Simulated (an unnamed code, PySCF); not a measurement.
Molecule: CNO, net charge 0, doublet state. It need not be the lowest isomer of its formula. SMILES: N#C[O]
Geometry: optimised at B3LYP-D3(BJ)/def2-TZVP (unnamed code).


Quantity: enthalpy of formation at 298 K (from the atomisation energy, B3LYP-D3(BJ)/def2-TZVP harmonic zero-point and thermal terms from PySCF, and the atoms' enthalpies of formation in the G2/97 table; no spin-orbit terms, and no core term in the frozen-core levels), in kcal/mol. Correlated levels leave the core frozen unless marked. Open shells are spin-unrestricted. Spin-orbit coupling is left out. No relativistic terms. The coupled-cluster limit lacks core correlation, which all-electron functionals hold. CBS(X,Y): correlation extrapolated as X^-3; Hartree-Fock from the larger set.

Measured: 30.4 kcal/mol (Active Thermochemical Tables 1.112 (ions: stationary electron), as tabulated in the package chemicals); it holds spin-orbit and relativistic effects, which these rows lack, and core correlation, which the frozen-core levels lack.

| level | program | enthalpy of formation at 298 K (kcal/mol) | error against measurement |
|---|---|---|---|
| HF/cc-pVTZ | unnamed code | 168.0 | 137.6 |
| BLYP/def2-TZVPD | unnamed code | 11.3 | -19.1 |
| revPBE-D4/def2-TZVPD | unnamed code + dftd4 | 12.1 | -18.3 |
| B3LYP/def2-TZVPD | unnamed code | 24.8 | -5.6 |
| CAM-B3LYP/def2-TZVPD | unnamed code | 25.8 | -4.6 |
| CCSD/cc-pVQZ | unnamed code | 50.4 | 20.0 |
| CCSD(T)/CBS(cc-pVTZ,cc-pVQZ) | unnamed code | 32.8 | 2.4 |

Nearest to the measured value here: CCSD(T)/CBS(cc-pVTZ,cc-pVQZ); farthest: HF/cc-pVTZ.
